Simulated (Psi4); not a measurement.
# C4H8 (SMILES CC1CC1): HF/def2-SVP

Aim: the vertical ionisation energy of C4H8 at HF/def2-SVP, from 2 runs. 

The calculation is run with Psi4 1.11.

1 further run of the same task is left out (set aside as unsound or not needed).

## 1. The structure to begin with

The species is C4H8 (12 atoms), meant as a singlet with charge 0. As SMILES, `CC1CC1`. The coordinates come from a PBE0-D4/def2-TZVP relaxation.

Bond lengths: C1–C2 1.501 Å, C2–C3 1.497 Å, C2–C4 1.497 Å, C3–C4 1.501 Å, C1–H5 1.094 Å, C1–H6 1.094 Å, C1–H7 1.094 Å, C2–H8 1.086 Å, C3–H9 1.083 Å, C3–H10 1.084 Å, C4–H11 1.084 Å, C4–H12 1.083 Å. Some angles: C1–C2–C3 120.0°, C1–C2–C4 120.1°, C3–C2–C4 60.2°, C2–C3–C4 59.9°, C2–C4–C3 59.9°, C1–C2–H8 114.8°, C3–C2–H8 115.5°, C4–C2–H8 115.5°, C2–C1–H5 111.4°, C2–C1–H6 111.4°.

## 2. Energy and gradient at HF/def2-SVP

The input, c4h8.in:

```
memory 1600 MB

molecule mol {
  0 1
  C     -0.930100     1.036200    -0.440400
  C     -0.402900    -0.134500     0.337700
  C      1.045700    -0.195600     0.710600
  C      0.495500    -1.131900    -0.325100
  H     -1.829400     0.769600    -1.002800
  H     -1.181000     1.872900     0.217600
  H     -0.184100     1.390700    -1.157200
  H     -1.092100    -0.541300     1.071500
  H      1.317400    -0.603500     1.676300
  H      1.683100     0.612900     0.371600
  H      0.763100    -0.952500    -1.360100
  H      0.391900    -2.178100    -0.065700
  symmetry c1
  no_reorient
  no_com
}

set basis def2-SVP
set puream true
set e_convergence 1e-09
set d_convergence 1e-08
set scf_type pk

energy_value, wavefunction = gradient('hf', return_wfn=True)
```

Launch:

```console
$ psi4 -n 1 c4h8.in c4h8.out
```

c4h8.out:

```text
[...]
  Running in c1 symmetry.
[...]
  Nuclear repulsion =  124.789240527164395
[...]
  Multiplicity = 1
[...]
  Nalpha       = 16
  Nbeta        = 16
[...]
    Number of basis functions: 96
[...]
   @RHF iter   1:  -155.87428352297752   -1.67071e-01   4.26742e-03 DIIS/ADIIS
[...]
   @RHF iter  11:  -155.98708485680956   -9.09495e-13   2.20575e-09 DIIS
[...]
    Orbital Energies [Eh]
    ---------------------
    Doubly Occupied:
       1A    -11.227867     2A    -11.223164     3A    -11.222591
       4A    -11.220359     5A     -1.137631     6A     -0.952777
       7A     -0.809820     8A     -0.768626     9A     -0.667580
      10A     -0.617239    11A     -0.565837    12A     -0.542710
      13A     -0.509577    14A     -0.495131    15A     -0.415085
      16A     -0.404254
[...]
  @RHF Final Energy:  -155.98708485680956
   => Energetics <=
    Nuclear Repulsion Energy =            124.7892405271643952
    One-Electron Energy =                -455.9921522524796842
    Two-Electron Energy =                 175.2158268685057294
    Total Energy =                       -155.9870848568095596
[...]
 Multipole Moments:
 ------------------------------------------------------------------------------------
     Multipole            Electronic (a.u.)      Nuclear  (a.u.)        Total (a.u.)
 ------------------------------------------------------------------------------------
 L = 1.  Multiply by 2.5417464519 to convert [e a0] to [Debye]
 Dipole X            :         -2.1600406            2.1129028           -0.0471378
 Dipole Y            :          4.1454260           -4.1273508            0.0180752
 Dipole Z            :         -2.7276408            2.7363234            0.0086826
 Magnitude           :                                                    0.0512257
[...]
  -Total Gradient:
     Atom            X                  Y                   Z
    ------   -----------------  -----------------  -----------------
       1        0.002558404191    -0.005172362786     0.003386733337
       2       -0.003202130489     0.004614280056    -0.002495219049
       3        0.001289629329     0.000916613973     0.001291840521
       4       -0.000119480246    -0.001593210550    -0.001282233918
       5       -0.000520148104    -0.000226850118    -0.000530664146
       6       -0.000001807253     0.000624788690     0.000398348943
       7        0.001205186023    -0.000101477148    -0.000545771676
       8        0.000297034663    -0.000394612939     0.000191857913
       9       -0.000362557754    -0.000239613924    -0.000352258107
      10       -0.000834768362     0.000111030432    -0.000653824081
      11       -0.000329773653     0.000974168618     0.000247628001
      12        0.000020411656     0.000487245694     0.000343562263
[...]
```

Run time: 4.5 s. Hardware: 1 thread of AMD EPYC 9R45 (Zen 5), shared host; peak memory 0.35 GiB.

## 3. The doublet cation: the energy at UHF/def2-SVP

The input, job.json:

```json
{
 "schema_name": "qcschema_input",
 "schema_version": 1,
 "molecule": {
  "schema_name": "qcschema_molecule",
  "schema_version": 2,
  "symbols": ["C", "C", "C", "C", "H", "H", "H", "H", "H", "H", "H", "H"],
  "geometry": [-1.75763427, 1.95813421, -0.83223539, -0.76137066, -0.25416816, 0.63816051, 1.97608661, -0.36963043, 1.34283938, 0.93635929, -2.138981, -0.61434996, -3.45706497, 1.45433323, -1.89501736, -2.23176655, 3.53926806, 0.4112044, -0.34789858, 2.62804212, -2.18679107, -2.0637699, -1.02290875, 2.02484154, 2.4895252, -1.14044972, 3.1677479, 3.18059804, 1.15821314, 0.70222223, 1.44205001, -1.79996413, -2.5702165, 0.74058367, -4.11601247, -0.12415501],
  "molecular_charge": 1,
  "molecular_multiplicity": 2,
  "fix_symmetry": "c1"
 },
 "driver": "energy",
 "model": {
  "method": "hf",
  "basis": "def2-SVP"
 },
 "keywords": {
  "reference": "uhf",
  "puream": true,
  "e_convergence": 1e-09,
  "d_convergence": 1e-08,
  "scf_type": "pk",
  "maxiter": 200
 }
}
```

Launch:

```console
$ psi4 --qcschema job.json -n 1 --memory 1600MB
```

stdout:

```text
[...]
  Running in c1 symmetry.
[...]
  Nuclear repulsion =  124.789240615485838
[...]
  Multiplicity = 2
[...]
  Nalpha       = 16
  Nbeta        = 15
[...]
    Number of basis functions: 96
[...]
   @UHF iter   1:  -155.54635448755752    1.60858e-01   3.20369e-03 ADIIS/DIIS
[...]
   @UHF iter  20:  -155.63916453365354    9.65485e-11   4.83704e-09 DIIS
[...]
   @S^2 Observed:                7.581124913E-01
[...]
    Orbital Energies [Eh]
    ---------------------
    Alpha Occupied:
       1A    -11.547005     2A    -11.510049     3A    -11.509407
       4A    -11.438268     5A     -1.452037     6A     -1.196561
       7A     -1.093726     8A     -1.040501     9A     -0.940371
      10A     -0.884142    11A     -0.815803    12A     -0.776969
      13A     -0.770723    14A     -0.744052    15A     -0.707644
      16A     -0.690420
    Alpha Virtual:
      17A     -0.013236    18A      0.005331    19A      0.037263
      20A      0.040121    21A      0.045126    22A      0.072263
      23A      0.094985    24A      0.095363    25A      0.112277
[...]
  @UHF Final Energy:  -155.63916453365354
   => Energetics <=
    Nuclear Repulsion Energy =            124.7892406154858378
    One-Electron Energy =                -447.6521518607830217
    Two-Electron Energy =                 167.2237467116436562
    Total Energy =                       -155.6391645336535419
  UHF NO Occupations:
  HONO-2 :   14  A 1.9989757
  HONO-1 :   15  A 1.9984834
[...]
 Multipole Moments:
 ------------------------------------------------------------------------------------
     Multipole            Electronic (a.u.)      Nuclear  (a.u.)        Total (a.u.)
 ------------------------------------------------------------------------------------
 L = 1.  Multiply by 2.5417464519 to convert [e a0] to [Debye]
 Dipole X            :          0.5522464           -0.4394498            0.1127966
 Dipole Y            :         -1.2443626            0.9810767           -0.2632860
 Dipole Z            :          0.8318604           -0.6536765            0.1781839
 Magnitude           :                                                    0.3373308
[...]
```

The result, in JSON:

```text
{
 "driver": "energy",
 "model": {
  "method": "hf",
  "basis": "def2-SVP"
 },
 "success": true,
 "return_result": -155.63916453365354,
 "properties": {
  "calcinfo_nbasis": 96,
  "calcinfo_nmo": 96,
  "calcinfo_nalpha": 16,
  "calcinfo_nbeta": 15,
  "calcinfo_natom": 12,
  "nuclear_repulsion_energy": 124.78924061548584,
  "return_energy": -155.63916453365354,
  "scf_one_electron_energy": -447.652151860783,
  "scf_two_electron_energy": 167.22374671164366,
  "scf_dipole_moment": [0.1127966204700801, -0.26328597128860864, 0.17818389976509186],
  "scf_total_energy": -155.63916453365354,
  "scf_iterations": 20
 }
}
```

It took 3 s on 1 thread of AMD EPYC 9R45 (Zen 5), shared host; peak memory 0.35 GiB.

## 4. Outcome

At HF/def2-SVP:

| quantity | value |
| --- | --- |
| singlet C4H8: total energy | -155.98708 Eh |
| singlet C4H8: dipole moment | 0.13 D |
| singlet C4H8: HOMO energy | -11.00 eV |
| singlet C4H8: LUMO energy | 5.04 eV |
| singlet C4H8: HOMO–LUMO gap | 16.05 eV |
| singlet C4H8: largest force on an atom | 0.344 eV/Å |
| doublet cation: total energy | -155.63916 Eh |
| doublet cation: HOMO energy (highest over α and β) | -18.03 eV |
| doublet cation: LUMO energy (lowest over α and β) | -7.96 eV |
| doublet cation: ⟨S²⟩ | 0.758 |
| vertical ionisation energy (to the doublet cation) | 9.467 eV |

What this shows: The vertical ionisation energy comes to 9.47 eV (218 kcal/mol). The largest force (singlet C4H8) is 0.34 eV/Å: the shape isn't a stationary point for this species at this level. −ε(HOMO) before ionisation, 11.00 eV, is 1.53 eV above this ionisation energy.
